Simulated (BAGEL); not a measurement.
**C2H6Al (SMILES [CH3][Al][CH3]): UHF/STO-3G (density fitting with qzvpp-jkfit)**

What is the vertical doublet–quartet gap of C2H6Al at UHF/STO-3G (density fitting with qzvpp-jkfit)? 

Program for the calculation: BAGEL 1.2.2.

2 further runs of the same task are left out: 1 that didn't finish, 1 set aside as unsound or not needed.

**1. The system as given**

C2H6Al: 9 atoms, total charge 0, spin state doublet. SMILES: `[CH3][Al][CH3]`. The coordinates come from a PBE0-D4/def2-TZVP relaxation.

Bond lengths: C1–Al2 1.972 Å, Al2–C3 1.969 Å, C1–H4 1.095 Å, C1–H5 1.095 Å, C1–H6 1.095 Å, C3–H7 1.097 Å, C3–H8 1.097 Å, C3–H9 1.091 Å. Some angles: C1–Al2–C3 118.6°, Al2–C1–H4 111.5°, Al2–C1–H5 111.1°, Al2–C1–H6 111.0°, Al2–C3–H7 109.3°, Al2–C3–H8 109.4°, Al2–C3–H9 114.5°, H4–C1–H5 108.3°, H4–C1–H6 108.2°, H5–C1–H6 106.6°.

**2. A single-point energy at UHF/STO-3G (density fitting with qzvpp-jkfit)**

The input, input.json:

```json
{ "bagel" : [

{
  "title" : "molecule",
  "basis" : "sto-3g",
  "df_basis" : "qzvpp-jkfit",
  "angstrom" : true,
  "geometry" : [
    { "atom" : "C", "xyz" : [   -0.810700,    1.130600,   -0.941500 ] },
    { "atom" : "Al", "xyz" : [    0.731000,    0.705500,    0.211900 ] },
    { "atom" : "C", "xyz" : [    0.877300,   -1.111400,    0.957800 ] },
    { "atom" : "H", "xyz" : [   -1.467800,    0.264500,   -1.069000 ] },
    { "atom" : "H", "xyz" : [   -0.481900,    1.460900,   -1.931900 ] },
    { "atom" : "H", "xyz" : [   -1.401500,    1.950000,   -0.519700 ] },
    { "atom" : "H", "xyz" : [    0.915300,   -1.838200,    0.137400 ] },
    { "atom" : "H", "xyz" : [   -0.021800,   -1.337900,    1.543500 ] },
    { "atom" : "H", "xyz" : [    1.748700,   -1.270300,    1.594400 ] }
  ]
},
{ "title" : "uhf", "nopen" : 1 },
{ "title" : "print", "file" : "orbitals.molden", "orbitals" : true }

]}
```

Command:

```
BAGEL_NUM_THREADS=1 BAGEL input.json > input.out
```

What it wrote:

```text
* using 1 threads per process

  ===============================================================
  ===============================================================

  *** Geometry ***

  { "atom" : "C", "xyz" : [     -1.532001,      2.136524,     -1.779177 ] },
  { "atom" : "Al", "xyz" : [      1.381390,      1.333202,      0.400433 ] },
  { "atom" : "C", "xyz" : [      1.657857,     -2.100242,      1.809980 ] },
  { "atom" : "H", "xyz" : [     -2.773740,      0.499833,     -2.020117 ] },
  { "atom" : "H", "xyz" : [     -0.910659,      2.760701,     -3.650762 ] },
  { "atom" : "H", "xyz" : [     -2.648451,      3.684966,     -0.982091 ] },
  { "atom" : "H", "xyz" : [      1.729666,     -3.473695,      0.259648 ] },
  { "atom" : "H", "xyz" : [     -0.041196,     -2.528265,      2.916792 ] },
  { "atom" : "H", "xyz" : [      3.304564,     -2.400519,      3.012979 ] },

  Number of auxiliary basis functions:      386

  Since a DF basis is specified, we compute 2- and 3-index integrals:
    o Being stored without compression. Storage requirement is 0.002 GB

  Number of basis functions:       25
  Number of electrons      :       31

    * METHOD: MOLECULE                             0.10

  *** Open-shell HF ***

  === Nuclear Repulsion ===
    88.8574735225

      * DIIS with orbital gradients will be used.

  === UHF iteration (sto-3g) ===
      0       -317.23987071          0.01716249           0.01
      1       -317.27625823          0.00558417           0.01
      2       -317.28224576          0.00235791           0.01
      3       -317.28366859          0.00087494           0.01
      4       -317.28393614          0.00022390           0.01
      5       -317.28398932          0.00004283           0.01
      6       -317.28399779          0.00000633           0.01
      7       -317.28399874          0.00000357           0.01
      8       -317.28399896          0.00000079           0.01
      9       -317.28399900          0.00000033           0.01
     10       -317.28399900          0.00000017           0.01
     11       -317.28399901          0.00000005           0.01
     12       -317.28399901          0.00000001           0.01
    * SCF iteration converged.

    * S^2 (UHF) is 0.7539

    * Permanent dipole moment:
           (   -0.529298,    -0.534464,    -0.152140) a.u.

    * METHOD: UHF                                  0.20

    * METHOD: PRINT                                0.00

  ===============================================================
```

Wall time 0.42 s (1 thread of Arm Neoverse V1, shared host).

**3. The quartet**

The input, hf.json:

```json
{ "bagel" : [

{
  "title" : "molecule",
  "basis" : "sto-3g",
  "df_basis" : "qzvpp-jkfit",
  "angstrom" : true,
  "geometry" : [
    { "atom" : "C", "xyz" : [   -0.810700,    1.130600,   -0.941500 ] },
    { "atom" : "Al", "xyz" : [    0.731000,    0.705500,    0.211900 ] },
    { "atom" : "C", "xyz" : [    0.877300,   -1.111400,    0.957800 ] },
    { "atom" : "H", "xyz" : [   -1.467800,    0.264500,   -1.069000 ] },
    { "atom" : "H", "xyz" : [   -0.481900,    1.460900,   -1.931900 ] },
    { "atom" : "H", "xyz" : [   -1.401500,    1.950000,   -0.519700 ] },
    { "atom" : "H", "xyz" : [    0.915300,   -1.838200,    0.137400 ] },
    { "atom" : "H", "xyz" : [   -0.021800,   -1.337900,    1.543500 ] },
    { "atom" : "H", "xyz" : [    1.748700,   -1.270300,    1.594400 ] }
  ]
},
{
  "title" : "uhf",
  "nopen" : 3
},
{
  "title" : "print",
  "file" : "orbitals.molden",
  "orbitals" : true
}

]}
```

Command:

```
BAGEL_NUM_THREADS=1 BAGEL hf.json > hf.out
```

What it wrote:

```text
* using 1 threads per process

  ===============================================================
  ===============================================================

  *** Geometry ***

  { "atom" : "C", "xyz" : [     -1.532001,      2.136524,     -1.779177 ] },
  { "atom" : "Al", "xyz" : [      1.381390,      1.333202,      0.400433 ] },
  { "atom" : "C", "xyz" : [      1.657857,     -2.100242,      1.809980 ] },
  { "atom" : "H", "xyz" : [     -2.773740,      0.499833,     -2.020117 ] },
  { "atom" : "H", "xyz" : [     -0.910659,      2.760701,     -3.650762 ] },
  { "atom" : "H", "xyz" : [     -2.648451,      3.684966,     -0.982091 ] },
  { "atom" : "H", "xyz" : [      1.729666,     -3.473695,      0.259648 ] },
  { "atom" : "H", "xyz" : [     -0.041196,     -2.528265,      2.916792 ] },
  { "atom" : "H", "xyz" : [      3.304564,     -2.400519,      3.012979 ] },

  Number of auxiliary basis functions:      386

  Since a DF basis is specified, we compute 2- and 3-index integrals:
    o Being stored without compression. Storage requirement is 0.002 GB

  Number of basis functions:       25
  Number of electrons      :       31

    * METHOD: MOLECULE                             0.10

  *** Open-shell HF ***

  === Nuclear Repulsion ===
    88.8574735225

      * DIIS with orbital gradients will be used.

  === UHF iteration (sto-3g) ===
      0       -316.96506547          0.01815220           0.01
      1       -317.00486846          0.00583431           0.01
      2       -317.01042548          0.00199709           0.01
      3       -317.01166230          0.00058258           0.01
      4       -317.01184262          0.00013560           0.01
      5       -317.01188277          0.00003719           0.01
      6       -317.01189153          0.00002693           0.01
      7       -317.01189363          0.00002264           0.01
      8       -317.01189438          0.00002048           0.01
      9       -317.01189450          0.00001991           0.01
     10       -317.01189521          0.00001834           0.01
     11       -317.01189709          0.00001148           0.01
     12       -317.01189807          0.00000410           0.01
     13       -317.01189813          0.00000128           0.01
     14       -317.01189813          0.00000061           0.01
     15       -317.01189814          0.00000028           0.01
     16       -317.01189814          0.00000016           0.01
     17       -317.01189814          0.00000007           0.01
     18       -317.01189814          0.00000004           0.01
     19       -317.01189814          0.00000002           0.01
     20       -317.01189814          0.00000001           0.01
     21       -317.01189814          0.00000000           0.01
    * SCF iteration converged.

    * S^2 (UHF) is 3.7791

    * Permanent dipole moment:
           (    0.073153,     0.187529,    -0.019554) a.u.

    * METHOD: UHF                                  0.34

    * METHOD: PRINT                                0.00

  ===============================================================
```

Wall time 0.56 s (1 thread of Arm Neoverse V1, shared host).

**4. What came out**

Level: UHF/STO-3G (density fitting with qzvpp-jkfit).

| quantity | value |
| --- | --- |
| doublet: total energy | -317.28400 Eh |
| doublet: dipole moment | 1.95 D |
| doublet: ⟨S²⟩ | 0.754 |
| quartet: total energy | -317.01190 Eh |
| quartet: dipole moment | 0.51 D |
| quartet: ⟨S²⟩ | 3.779 |
| vertical energy of the quartet above the doublet | 7.404 eV |

At this shape the quartet lies 7.40 eV (171 kcal/mol) above the doublet. In a minimal basis such a difference can be off by several eV, whatever the method.
